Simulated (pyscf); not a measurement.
# Substitution at C: H₃C–CH=CH–CH₃ + H• → H₃C–CH=CH–CH₃ + H•

Gas phase, doublet surface, charge 0. Bonds broken: C1–H13. Bonds formed: C1–H5. PySCF, gas phase, ωB97X-D3(BJ)/def2-SVP geometries.

Transition state (Å):

```xyz
13

C     -0.1182    -0.3423     1.8199
C      0.0487     0.7541     0.7841
C     -0.4005     0.7261    -0.4733
C     -1.1371    -0.4045    -1.1356
H      0.7448    -1.1893     1.2422
H      0.5258    -0.3491     2.7142
H     -0.8951    -1.1188     1.7206
H      0.5746     1.6455     1.1423
H     -0.2252     1.6164    -1.0894
H     -1.1431    -1.3182    -0.5238
H     -2.1856    -0.1269    -1.3402
H     -0.6779    -0.6530    -2.1065
H     -0.9951     0.3868     2.5188
```

One imaginary mode, 1889i cm⁻¹; descent along it reached the two sides named.

```csv
bond,change,reactant side (Å),saddle,product side
C1–H13,breaks,1.103,1.338,3.7
C1–H5,forms,3.7,1.340,1.103
```

The saddle and the two sides reached from it have the cis chain, while the separated reactant and product are trans-2-butene. All barriers below, thermal ones too, therefore include the cis–trans energy difference.

Electronic energies relative to the separated reactants, trans-2-butene + H• (kcal/mol):

```
level                   barrier  reaction energy  reverse barrier
----------------------  -------  ---------------  ---------------
ωB97X-D3(BJ)/def2-TZVP     41.2              0.0             41.2
PBE/def2-TZVP              32.2              0.0             32.2
r²SCAN/def2-TZVP           32.1              0.0             32.1
B3LYP-D3(BJ)/def2-TZVP     35.4              0.0             35.4
PBE0-D3(BJ)/def2-TZVP      35.6              0.0             35.6
M06-2X/def2-TZVP           39.7              0.0             39.7
ωB97M-D3(BJ)/def2-TZVP     39.8              0.0             39.8
HF/def2-TZVP               57.4              0.0             57.4
```

With ωB97M-D3(BJ)/def2-TZVP energies and thermal terms (ideal gas, 1 atm, RRHO with modes under 100 cm⁻¹ raised to 100, one conformer, R ln 2 for chiral ones without a mode under 150 cm⁻¹), in kcal/mol:

| T (K) | ΔH‡ | ΔG‡ | ΔH | ΔG |
|---|---|---|---|---|
| 298 | 37.9 | 44.5 | 0.0 | 0.0 |
| 600 | 37.3 | 51.5 | 0.0 | 0.0 |
| 900 | 37.2 | 58.6 | 0.0 | 0.0 |
| 1200 | 37.1 | 65.8 | 0.0 | 0.0 |

Abstraction by the radical was not located in this set and often lies lower. This is the saddle that the search found; another between the same sides may lie lower. The angle at the attacked C is 173°.
